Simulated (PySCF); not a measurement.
Species: 3-dimethylamino-1-propyne, C5H9N.
Geometry (PBE0-D3(BJ)/def2-SVP, Å), atoms numbered from 1 in this order:
```xyz
15
C5H9N angstrom
C      1.5833   -2.4436   -0.8452
C      0.8271   -1.6783   -0.2902
C     -0.0765   -0.7579    0.3966
N     -0.4572    0.3849   -0.4045
C      0.6618    1.2153   -0.7717
C     -1.5204    1.1323    0.2133
H      2.2485   -3.1268   -1.3392
H      0.3959   -0.4593    1.3642
H     -0.9918   -1.3115    0.6673
H      0.3309    1.9989   -1.4699
H      1.4285    0.6111   -1.2779
H      1.1400    1.7156    0.1018
H     -1.2304    1.5940    1.1858
H     -1.8452    1.9432   -0.4559
H     -2.3887    0.4805    0.3971
```

Jobs on this species (15 atoms, 46 electrons) with PySCF (density fitting). Hardware of each: Arm Neoverse V1, one thread, on a shared host. The host was shared with other jobs, so the times are rough.

Question: Rank these jobs by wall time, shortest first.
A. BHandHLYP/def2-SVPD; 10 singlets by full TDDFT, 4 Tamm–Dancoff triplets, polarisability, ΔSCF ions; 192 basis functions
B. B3LYP/def2-SVPD; 10 singlets by full TDDFT, 4 Tamm–Dancoff triplets, polarisability, ΔSCF ions; 192 basis functions
C. PBE0-D3(BJ)/def2-SVP, grid level 1; geometry optimisation from a GFN2-xTB start; 129 basis functions

Answer: C (23 s), B (46 s), A (1.8 min).

All jobs:

| level and settings | work | basis functions | SCF cycles | wall time |
| --- | --- | --- | --- | --- |
| PBE0-D3(BJ)/def2-SVP, grid level 1 | geometry optimisation from a GFN2-xTB start | 129 | 26 | 23 s |
| HF/def2-SVPD | 10 singlets by TDHF, 4 Tamm–Dancoff triplets, polarisability, ΔSCF ions | 192 | 12 | 28 s |
| LDA/def2-SVPD | 10 singlets by full TDDFT, 4 Tamm–Dancoff triplets, polarisability, ΔSCF ions | 192 | 15 | 42 s |
| PBE0/def2-SVPD | 10 singlets by full TDDFT, 4 Tamm–Dancoff triplets, polarisability, ΔSCF ions | 192 | 14 | 45 s |
| B3LYP/def2-SVPD | 10 singlets by full TDDFT, 4 Tamm–Dancoff triplets, polarisability, ΔSCF ions | 192 | 14 | 46 s |
| PBE/def2-SVPD | 10 singlets by full TDDFT, 4 Tamm–Dancoff triplets, polarisability, ΔSCF ions | 192 | 15 | 60 s |
| BHandHLYP/def2-SVPD | 10 singlets by full TDDFT, 4 Tamm–Dancoff triplets, polarisability, ΔSCF ions | 192 | 13 | 1.8 min |

What do all jobs in the table cost together?

About 5.9 min; the longest takes about 31 % of that, and about 4.7 times as long as the shortest.
